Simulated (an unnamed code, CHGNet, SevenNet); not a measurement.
**Lattice parameter a of LiTaO3 (R3c, No. 161) at several levels of theory**

No measured value is used here.

| level (code) | value (Å) |
|---|---|
| CHGNet 0.3.0 | 5.210 |
| SevenNet-0 | 5.201 |
| SevenNet-l3i5 | 5.209 |
| LDA (unnamed code) | ___ |
| PBE (unnamed code) | 5.192 |
| PBEsol (unnamed code) | 5.140 |
| PBE-D3(BJ) (unnamed code) | 5.138 |
| PBE-D4 (unnamed code) | ___ |

### Question
What belongs in the gaps?

### Answer

- LDA (unnamed code), value (Å): 5.074
- PBE-D4 (unnamed code), value (Å): 5.155

Density-functional levels without +SOC have no spin–orbit coupling. The unnamed code's density-functional and Hartree–Fock values are scalar-relativistic unless marked +SOC, with PAW data made under PBE.

Machine-learned potentials (CHGNet 0.3.0, SevenNet-0, SevenNet-l3i5) are trained on DFT data: a solid inside that data is no test of them.
